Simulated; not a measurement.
Program: an electronic-structure code. Geometries: PBE0-D4/def2-TZVP. ΔE: electronic, gas phase. CBS: MP2 limit from def2 TZ/QZ plus the TZ coupled-cluster correction, frozen cores. This one scheme is used for every species. Functionals use def2-TZVPP. B3LYP here is the variant with VWN-RPA as its local correlation; programs differ in this. Each species was taken in one conformer, which may not be the lowest.

Reaction (substitution at a C–C bond): `CC(O)(O)C=O` + H–F → `CC(O)(O)F` + `C=O`

```json
{"level": "PBE-D4", "ΔE (kJ/mol)": "17.8", "difference from CCSD(T)/CBS": "-4.9"}
{"level": "r2SCAN-D4", "ΔE (kJ/mol)": "10.0", "difference from CCSD(T)/CBS": "-12.7"}
{"level": "PBE0-D4", "ΔE (kJ/mol)": "16.2", "difference from CCSD(T)/CBS": "-6.5"}
{"level": "B3LYP-D4", "ΔE (kJ/mol)": "10.6", "difference from CCSD(T)/CBS": "-12.1"}
{"level": "ωB97M-V", "ΔE (kJ/mol)": "10.0", "difference from CCSD(T)/CBS": "-12.7"}
{"level": "B2PLYP", "ΔE (kJ/mol)": "9.7", "difference from CCSD(T)/CBS": "-13.0"}
{"level": "PBE", "ΔE (kJ/mol)": "12.6", "difference from CCSD(T)/CBS": "-10.1"}
{"level": "r2SCAN", "ΔE (kJ/mol)": "8.5", "difference from CCSD(T)/CBS": "-14.2"}
{"level": "PBE0", "ΔE (kJ/mol)": "11.6", "difference from CCSD(T)/CBS": "-11.1"}
{"level": "HF/def2-TZVPP", "ΔE (kJ/mol)": "-13.3", "difference from CCSD(T)/CBS": "-36.0"}
{"level": "SCS-MP2/def2-TZVPP", "ΔE (kJ/mol)": "16.4", "difference from CCSD(T)/CBS": "-6.3"}
{"level": "CCSD/def2-TZVPP", "ΔE (kJ/mol)": "13.4", "difference from CCSD(T)/CBS": "-9.3"}
{"level": "HF/def2-QZVPP", "ΔE (kJ/mol)": "-12.9", "difference from CCSD(T)/CBS": "-35.6"}
{"level": "SCS-MP2/def2-QZVPP", "ΔE (kJ/mol)": "19.6", "difference from CCSD(T)/CBS": "-3.1"}
{"level": "HF/CBS(def2)", "ΔE (kJ/mol)": "-12.8", "difference from CCSD(T)/CBS": "-35.5"}
{"level": "CCSD/CBS(def2)", "ΔE (kJ/mol)": "18.7", "difference from CCSD(T)/CBS": "-4.0"}
{"level": "CCSD(T)/CBS", "ΔE (kJ/mol)": "22.7", "difference from CCSD(T)/CBS": "0"}
```

Largest T1 diagnostic among the species: 0.015.

In def2-TZVPP, CCSD(T) changes the Hartree–Fock value by +30.8 kJ/mol (the triples alone add +4.1 kJ/mol) and MP2 changes it by +39.3 kJ/mol. The D4 term adds +8.3 kJ/mol with B3LYP and +4.6 kJ/mol with PBE0; it sums over pairs of atoms, weighted by their polarisabilities, and B3LYP, whose exchange is more repulsive, gets the larger term.

CCSD(T)/CBS has its own doubt, a few kJ/mol and more with outer-core shells, so smaller differences from it don't rank the levels.

Wall-clock times of runs on species here (2 to 12 atoms): PBE0-D4/def2-TZVPP single point (4 runs), 0.15 to 3.2 s each; B97M-V/def2-TZVPP single point (3 runs), 0.45 to 10 s each; r2SCAN-D4/def2-TZVPP single point (4 runs), 0.5 to 5 s each; wB97M-V/def2-TZVPP single point (4 runs), 0.55 to 12 s each; PBE0-D4/def2-TZVP relaxation (4 runs), 0.76 to 37 s each; CCSD(T)/def2-TZVPP single point (4 runs), 0.25 s to 5.5 min each. They ran on 2 to 4 threads of Arm Neoverse V2 (where recorded). Some hosts were shared, and the program was a development build.
